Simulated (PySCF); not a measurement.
diethyl sulfide: removing and adding an electron

Parent: `CCSCC` (C4H10S). Non-hydrogen atoms are numbered in `[CH3:1][CH2:2][S:3][CH2:4][CH3:5]`.

Level of theory: PBE0-D3(BJ)/ma-def2-TZVP single points in PySCF, grid level 2; every species was optimised with PBE0-D3(BJ)/ma-def2-SVP. The prefix ma- adds one diffuse s and one diffuse p function on all atoms but H. Thermal corrections: GFN2-xTB frequencies, unscaled, ideal gas at 298.15 K and 1 bar, quasi-RRHO entropy. These were taken at the GFN2-xTB minima.

Frontier levels of the parent: HOMO -6.26 eV, LUMO -0.01 eV.

Oxidation to the radical cation:
* Vertical ionisation energy (electronic): 8.33 eV
* Adiabatic ionisation energy (with zero-point energy): 8.19 eV
* Adiabatic, electronic part: 8.24 eV
* Vertical gap at the product's structure: 8.17 eV
* Inner reorganisation energy (four-point): 158 meV
* Relaxation of product / of parent: 84 / 74 meV
* ⟨S²⟩ of the product: 0.756
* Largest spin populations: S3 0.91
* Largest changes of atomic charge: S3 0.65
* Distances that move most (Å): S3–C4 1.816 → 1.793; C2–S3 1.816 → 1.794; C4–C5 1.517 → 1.524; C1–C2 1.517 → 1.523
* Potential in water: 5.89 V absolute, 1.52 V against Fc+/Fc computed at 4.37 V (solvation -15 → -235 kJ/mol)

Reduction to the radical anion:
```
Vertical electron affinity (electronic)              : -0.76 eV
Adiabatic electron affinity (with zero-point energy) : -0.62 eV
Adiabatic, electronic part                           : -0.77 eV
Vertical gap at the product's structure              : -0.75 eV
⟨S²⟩ of the product                                  : 0.750
Largest spin populations                             : C1 0.17, C5 0.17
Largest changes of atomic charge                     : C1 -0.16, C5 -0.16
Potential in water                                   : 0.75 V absolute, -3.63 V against Fc+/Fc computed at 4.37 V (solvation -15 → -139 kJ/mol)
```

Solvents are IEF-PCM continua (electrostatics only, gas-phase structures); absolute potentials refer to an electron at rest in vacuum. Fc+/Fc in water, 4.37 V, is PBE0-D3(BJ)/ma-def2-TZVP on PBE0-D3(BJ)/def2-SVP structures with GFN2-xTB thermal terms. Benchmark calculations put it near 5.0 V in acetonitrile and DMSO, so it is about 0.6 V low, and the value against it can read up to that much too high.

Measured values (NIST Chemistry WebBook, evaluated or the median of agreeing entries): adiabatic ionisation energy 8.42 eV (computed 8.19, difference -0.23).

Known limits: thermal terms of [C4H10S]-• come from a GFN2-xTB structure of other bonding; the gas-phase radical anion comes out unbound at this level, so its gas-phase values hang on the basis; the relaxed radical anion lies 0.01 eV above the vertical state at this level, which can't hold for one state at its own minimum: the vertical value probably belongs to another state, whose extra electron only the basis set holds, so vertical and adiabatic values aren't comparable; a negative vertical affinity means that the electron isn't bound at that structure, so the value and what is derived from it hang on the basis.

Differences come from unrounded values, so a last digit can differ from that of the printed terms.

Time and hardware: the PySCF run behind this (15 atoms in its input) needed 9.9 min on one thread of Arm Neoverse V1, with a peak memory of 0.82 GiB. The host was shared with other jobs, which can slow a run.
